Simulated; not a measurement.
Input for the program: R-r2SCAN/def2-TZVPPD on C3H6 (SMILES C=CC) with ghost functions, monomers drawn apart or pushed together. Files ending in .json are basis or fitting sets from the Basis Set Exchange.

Input:
```yaml
crystal:
  periodic: [false, false, false]
  atoms:
    - {symbol: C, position_ang: [1.14413983, -0.50861544, 3.72200147]}
    - {symbol: C, position_ang: [0.23526637, 0.45093936, 3.87586446]}
    - {symbol: C, position_ang: [-1.24431280, 0.24416358, 3.87780175]}
    - {symbol: H, position_ang: [0.85566942, -1.54644154, 3.59652894]}
    - {symbol: H, position_ang: [2.20464835, -0.29219949, 3.73161021]}
    - {symbol: H, position_ang: [0.57547312, 1.47535718, 4.00364873]}
    - {symbol: H, position_ang: [-1.71636470, 0.81799348, 3.07557056]}
    - {symbol: H, position_ang: [-1.50286285, -0.80680893, 3.74557542]}
    - {symbol: H, position_ang: [-1.68219990, 0.59407830, 4.81650755]}
basis:
  gaussian:
    orbitals: def2-TZVPPD.json
    ghost_atoms:
      - {symbol: Cl, position_ang: [0.24084967, 0.21108879, 0.53839579]}
      - {symbol: H, position_ang: [0.54917045, 0.09146556, 1.79286712]}
hamiltonian:
  xc: {name: r2SCAN}
scf: {lower_state_search: off}
```

The log:

```
WARN dft: RAYON_NUM_THREADS=2 ignored (pool sized by the plan → 2); use --threads N
Functional definition: r2SCAN
these checks for a lower state are left out or cut short: stability, starts, cluster_reference, orbital_swaps, neighbouring_geometries, increment
integrals: 0.21 GiB planned
1251 factors; their error is unknown
mean field: 1.62 GiB planned
mean field evaluation 1: about -3197.7736 eV, gradient 6.3e1 eV
mean field evaluation 2: about -3190.8378 eV, gradient 7.9e1 eV
mean field evaluation 4: about -3207.3007 eV, gradient 8.2e0 eV
mean field evaluation 8: about -3207.4712 eV, gradient 2.1e-1 eV
mean field evaluation 16: about -3207.4350 eV, gradient 1.5e-4 eV
mean field -3207.43496165 eV, -117.8710607633 hartree, gradient 8.5e-6 eV, S^2 0.000000; 0 other end points of the search recorded, 0 dependent functions left out
reference -3207.43497633 eV, -117.8710613025 hartree; 12, 12 occupied and 269, 269 virtual orbitals, 1251 factors
Total energy: -3207.43497633 eV, -117.8710613025 hartree
Checks for a lower state left out: stability, starts, cluster_reference, orbital_swaps, neighbouring_geometries, increment
```

The calculation finished and met its thresholds.

Cost: roughly 4 core-seconds.
